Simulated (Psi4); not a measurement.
**UMN15/cc-pV(D+d)Z (sweep point 2) run of AlH2O (SMILES [O][AlH2])**

What is the vertical ionisation energy of AlH2O at UMN15/cc-pV(D+d)Z (sweep point 2)? 

The results are computed with Psi4 1.11.

### Step 1. The structure to begin with

AlH2O has 4 atoms, charge 0, and is taken as a doublet. As SMILES, `[O][AlH2]`. The coordinates come from a PBE0-D4/def2-TZVP relaxation.

Bond lengths: O1–Al2 1.727 Å, Al2–H3 1.578 Å, Al2–H4 1.578 Å. Angles: O1–Al2–H3 115.8°, O1–Al2–H4 115.8°, H3–Al2–H4 128.3°.

### Step 2. The energy at UMN15/cc-pV(D+d)Z (sweep point 2)

Contents of alh2o.inp:

```
memory 1600 mb

molecule {
  0 2
  O      0.062600    -0.856300     1.401400
  Al     0.011300     0.029900    -0.080400
  H     -1.149600    -0.360800    -1.076000
  H      1.131100     1.126800    -0.265300
  units angstrom
  symmetry c1
}

set globals {
  basis cc-pV(D+d)Z
  reference uks
  puream true
  scf_type pk
  dft_radial_points 99
  dft_spherical_points 590
  maxiter 150
}

energy("mn15")
```

Started as:

```
psi4 -i alh2o.inp -o alh2o.out -n 1
```

alh2o.out:

```text
[...]
  Running in c1 symmetry.
[...]
  Nuclear repulsion =   43.785130971524083
[...]
  Multiplicity = 2
[...]
  Nalpha       = 12
  Nbeta        = 11
[...]
    Number of basis functions: 47
[...]
   @UKS iter   1:  -318.16147677060923   -3.37347e-01   1.86446e-02 DIIS/ADIIS
[...]
   @UKS iter  11:  -318.60896848946157   -2.88048e-09   2.06238e-07 DIIS
[...]
   @S^2 Observed:                7.540664870E-01
[...]
    Orbital Energies [Eh]
    ---------------------
    Alpha Occupied:
       1A    -55.314731     2A    -18.870358     3A     -4.076381
       4A     -2.769251     5A     -2.762777     6A     -2.760383
       7A     -0.994854     8A     -0.470826     9A     -0.441614
      10A     -0.396004    11A     -0.391251    12A     -0.347841
    Alpha Virtual:
      13A     -0.029191    14A      0.043444    15A      0.056885
      16A      0.147424    17A      0.195372    18A      0.245196
      19A      0.259164    20A      0.266252    21A      0.302740
      22A      0.339179    23A      0.398186    24A      0.421325
      25A      0.513353    26A      0.712806    27A      0.728911
[...]
  @UKS Final Energy:  -318.60896848946157
   => Energetics <=
    Nuclear Repulsion Energy =             43.7851309715240831
    One-Electron Energy =                -528.7818704811045336
    Two-Electron Energy =                 182.2377474809215983
    DFT Exchange-Correlation Energy =     -15.8499764608027220
    Empirical Dispersion Energy =           0.0000000000000000
    VV10 Nonlocal Energy =                  0.0000000000000000
    Total Energy =                       -318.6089684894615743
[...]
 Multipole Moments:
 ------------------------------------------------------------------------------------
     Multipole            Electronic (a.u.)      Nuclear  (a.u.)        Total (a.u.)
 ------------------------------------------------------------------------------------
 L = 1.  Multiply by 2.5417464519 to convert [e a0] to [Debye]
 Dipole X            :          0.0364592           -0.0547747           -0.0183155
 Dipole Y            :         -0.6239987            0.9427464            0.3187477
 Dipole Z            :          1.0428940           -1.5760525           -0.5331584
 Magnitude           :                                                    0.6214446
[...]
```

It took 19 s on 1 thread of AMD EPYC 7B13 (Zen 3), shared host; peak memory 1 GiB.

### Step 3. The singlet cation

Contents of calc.in:

```
memory 1600 mb

molecule system {
  1 1
  O      0.062600    -0.856300     1.401400
  Al     0.011300     0.029900    -0.080400
  H     -1.149600    -0.360800    -1.076000
  H      1.131100     1.126800    -0.265300
  symmetry c1
}

set basis cc-pV(D+d)Z
set puream true
set scf_type pk
set dft_radial_points 99
set dft_spherical_points 590

E = energy("mn15")
print_variables()
```

Started as:

```
psi4 -n 1 calc.in calc.out
```

calc.out:

```text
[...]
  Running in c1 symmetry.
[...]
  Nuclear repulsion =   43.785130971524083
[...]
  Multiplicity = 1
[...]
  Nalpha       = 11
  Nbeta        = 11
[...]
    Number of basis functions: 47
[...]
   @RKS iter   1:  -317.66476819642304    1.59362e-01   1.84398e-02 ADIIS/DIIS
[...]
   @RKS iter  10:  -318.15729809045382   -3.76474e-10   1.97277e-07 DIIS
[...]
    Orbital Energies [Eh]
    ---------------------
    Doubly Occupied:
       1A    -55.610192     2A    -19.206292     3A     -4.371175
       4A     -3.062753     5A     -3.057836     6A     -3.056117
       7A     -1.276184     8A     -0.749885     9A     -0.674745
      10A     -0.674672    11A     -0.647543
[...]
  @RKS Final Energy:  -318.15729809045382
   => Energetics <=
    Nuclear Repulsion Energy =             43.7851309715240831
    One-Electron Energy =                -521.9011219381153523
    Two-Electron Energy =                 175.6028190306337535
    DFT Exchange-Correlation Energy =     -15.6441261544963535
    Empirical Dispersion Energy =           0.0000000000000000
    VV10 Nonlocal Energy =                  0.0000000000000000
    Total Energy =                       -318.1572980904538781
[...]
 Multipole Moments:
 ------------------------------------------------------------------------------------
     Multipole            Electronic (a.u.)      Nuclear  (a.u.)        Total (a.u.)
 ------------------------------------------------------------------------------------
 L = 1.  Multiply by 2.5417464519 to convert [e a0] to [Debye]
 Dipole X            :          0.0084073           -0.0547747           -0.0463673
 Dipole Y            :         -0.1418559            0.9427464            0.8008905
 Dipole Z            :          0.2367219           -1.5760525           -1.3393305
 Magnitude           :                                                    1.5612116
[...]
```

It took 12 s on 1 thread of AMD EPYC 7B13 (Zen 3), shared host; peak memory 1 GiB.

### Step 4. Outcome

Level: UMN15/cc-pV(D+d)Z (sweep point 2).

| quantity | value |
| --- | --- |
| doublet AlH2O: total energy | -318.60897 Eh |
| doublet AlH2O: dipole moment | 1.58 D |
| doublet AlH2O: HOMO energy (highest over α and β) | -9.47 eV |
| doublet AlH2O: LUMO energy (lowest over α and β) | -3.33 eV |
| doublet AlH2O: ⟨S²⟩ | 0.754 |
| singlet cation: total energy | -318.15730 Eh |
| singlet cation: HOMO energy | -17.62 eV |
| singlet cation: LUMO energy | -13.74 eV |
| singlet cation: HOMO–LUMO gap | 3.88 eV |
| vertical ionisation energy (to the singlet cation) | 12.291 eV |

What this shows: The vertical ionisation energy comes to 12.29 eV (1186 kJ/mol). Only the singlet of the ionised species was computed; a triplet could lie lower.
